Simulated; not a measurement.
Harmonic frequencies (cm⁻¹) at PBE0-D4/def2-TZVP from the program: 125, 235, 334, 503, 569, 665, 691, 747, 833, 861, 909, 963, 1012, 1059, 1165, 1259, 1370, 1405, 1467, 1477, 1490, 1585, 3057, 3121, 3150, 3234, 3270.

(1) Which molecule is it?
A. `Cc1ccncc1`
B. `Cc1nccs1`
C. `Cc1cscn1`
D. `Cc1cncs1`

Results:

(1) C.

Wall-clock times of runs on species here: PBE0-D4/def2-TZVP vibrational analysis (4 runs), 1.9 to 3.6 min each. They ran on 2 to 4 threads of various AMD EPYC, Arm Neoverse and Intel Xeon processors, plus one NVIDIA H100 GPU for one of the runs. Shared hosts and GPUs; development build.
